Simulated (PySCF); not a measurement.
Atom-mapped SMILES (the numbers label the heavy atoms): `[CH3:1][C:2](=[O:3])[O:4][CH2:5][F:6]`. Hydrogens are named by the atom that carries them.

PySCF 2.14.0 with density-fitted response routines calculation with GFN2-xTB structure and shielding tensors at PBE0/pcSseg-1 (GIAO); equivalent nuclei averaged, a single conformation, non-relativistic, in vacuum.

Question: Predict the 2D correlation tables (HSQC, COSY, HMBC).

Answer: 

HSQC (one-bond C–H):
```csv
δH,δC
6.14 (H(C5)),104.9 (C5)
2.15 (H(C1)),22.7 (C1)
```

HMBC (two and three bonds, from the bond graph):
```csv
δH,δC
6.14 (H(C5)),174.5 (C2)
2.15 (H(C1)),174.5 (C2)
```

No COSY cross peaks are expected.

Referencing at the same level of theory: TMS for ¹H (σ = 31.72 ppm), ¹³C (σ = 186.93 ppm).

Shifts are as computed. Against solution values, carbons near 30 ppm lie about +3 ppm off and those near 130 ppm about +5 ppm. Of 1211 compounds with measured shifts, 218 miss one by over three times the rms of a fit or turn the order of signals round; such compounds aren't used in these exercises.

The PBE0/pcSseg-1 NMR shielding run behind this (11 atoms in its input) took 7.6 s on one thread of Arm Neoverse V2, with a peak memory of 0.59 GiB. The host was shared with other jobs, which can slow a run.
